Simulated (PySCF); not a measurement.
Identify the unknown among the candidates.

All candidates are C3H5FS.

| technique | computed result |
| --- | --- |
| Triplet | lowest triplet excitation (Tamm–Dancoff): 2.18 eV [TDA CAM-B3LYP/def2-SVPD] |
| Valence photoelectron | vertical ionisation energy: 9.00 eV [ΔSCF CAM-B3LYP/def2-SVPD] |
| 1H NMR | chemical shifts (computed TMS as zero) by class: 5.32 (2 H), 3.11 (3 H) ppm [GIAO PBE0/pcSseg-1] |
| 13C NMR | chemical shifts (computed TMS as zero) by class: 274.7 (1 C), 95.6 (1 C), 41.6 (1 C) ppm [GIAO PBE0/pcSseg-1] |
| Rotational structure | rotational constants A, B, C: 7.915, 2.493, 1.942 GHz [PBE0-D3(BJ)/def2-SVP] |
| UV, strongest line | among the 10 lowest singlet transitions: S2 at 5.53 eV (224 nm, f = 0.210) [TDDFT CAM-B3LYP/def2-SVPD] |
| UV, first state | lowest singlet excitation: 2.62 eV (474 nm, f = 0.000) [TDDFT CAM-B3LYP/def2-SVPD] |
| NMR, other nuclei | isotropic shieldings of nuclei other than C and H, by class: 397 (1 F), -379 (1 S) ppm [GIAO PBE0/pcSseg-1] |
| Dipole | 1.10 D [CAM-B3LYP/def2-SVPD] |
| Polarisability | 60.2 au [CAM-B3LYP/def2-SVPD] |

Electronic properties: PySCF, gas phase, density fitting. Levels stand in brackets. One conformer (not necessarily the lowest) at the PBE0-D3(BJ)/def2-SVP geometry, without solvent, vibrations or thermal averaging. NMR classes are plain means over equivalent atoms (diastereotopic ones count apart unless rotation or inversion swaps them), as if these changed places fast.

Question: Which candidate is it?
A. `CC(=S)CF`
B. `F[C@@H]1C[C@H]1S`
C. `CS/C=C\F`
D. `FC[C@H]1CS1`
E. `C[C@@]1(F)CS1`

Answer: A. It is `CC(=S)CF`. Numbering: `[CH3:1][C:2](=[S:3])[CH2:4][F:5]`. Its formula, C3H5FS, gives 1 degree of unsaturation: 0 rings and 1 π bond in the structure found. 3 carbons fall into 3 classes; from least to most shielded: thiocarbonyl carbon [C2] (274.7 ppm), sp3 C–F carbon [C4] (95.6 ppm), methyl carbon [C1] (41.6 ppm). Hydrogen classes from least to most shielded: 2 H on an sp3 C–F carbon, C4 (5.32 ppm), 3 H on a methyl carbon, C1 (3.11 ppm). The other shieldings belong to: 397 ppm, alkyl fluorine [F5]; -379 ppm, thiocarbonyl sulfur [S3]. S1 is mainly HOMO→LUMO (weight 0.99); the largest Löwdin shares of the orbital it empties are 0.75 on the thiocarbonyl sulfur, 0.13 on the thiocarbonyl carbon and 0.05 on the methyl carbon, of the orbital it fills 0.40 on the thiocarbonyl sulfur, 0.39 on the thiocarbonyl carbon, 0.06 on the methyl carbon and 0.05 on the sp3 C–F carbon. The optimised geometry has point group Cs and is an asymmetric top.

The others, at the same levels:
- `C[C@@]1(F)CS1` fails: its computed 13C shifts are 93.4 (1 C), 32.9 (1 C), 27.2 (1 C) ppm, 1H shifts are 2.72 (1 H), 2.18 (1 H), 1.93 (3 H) ppm and lowest singlet excitation is 4.90 eV (253 nm, f = 0.000) (against 2.62 eV).
- `FC[C@H]1CS1` fails: its computed 13C shifts are 89.4 (1 C), 32.4 (1 C), 28.5 (1 C) ppm, 1H shifts are 4.99 (1 H), 3.34 (1 H), 2.89 (1 H), 2.47 (1 H), 2.09 (1 H) ppm and lowest singlet excitation is 4.90 eV (253 nm, f = 0.000) (against 2.62 eV).
- `F[C@@H]1C[C@H]1S` fails: its computed 13C shifts are 77.5 (1 C), 15.9 (1 C), 15.1 (1 C) ppm, 1H shifts are 3.99 (1 H), 2.41 (1 H), 2.03 (1 H), 1.24 (1 H), 0.70 (1 H) ppm and lowest singlet excitation is 5.64 eV (220 nm, f = 0.004) (against 2.62 eV).
- `CS/C=C\F` fails: its computed 13C shifts are 153.5 (1 C), 112.0 (1 C), 19.2 (1 C) ppm, 1H shifts are 6.87 (1 H), 4.56 (1 H), 2.43 (3 H) ppm and lowest singlet excitation is 5.37 eV (231 nm, f = 0.000) (against 2.62 eV).

Each candidate is one conformer, not necessarily the lowest. Dipoles, sizes and rotational constants follow the conformer. The torsions of the flexible species, by atom-mapped SMILES:
- `[CH3:1][C:2](=[S:3])[CH2:4][F:5]`: C1–C2–C4–F5 -1°
- `[F:1][CH2:2][C@H:3]1[CH2:4][S:5]1`: F1–C2–C3–C4 83°
- `[F:1][C@@H:2]1[CH2:3][C@H:4]1[SH:5]`: H–S5–C4–C3 146°
- `[CH3:1][S:2]/[CH:3]=[CH:4]\[F:5]`: C1–S2–C3–C4 2°

Wall-clock times with 10 atoms in the input: PBE0/pcSseg-1 NMR shielding (5 runs), 7.3 to 15 s each; PBE0-D3(BJ)/def2-SVP geometry optimisation, 17 s; TDDFT CAM-B3LYP/def2-SVPD (5 runs), 27 to 57 s each. They ran on one thread (processor not recorded). Each time covers all that its run computed.
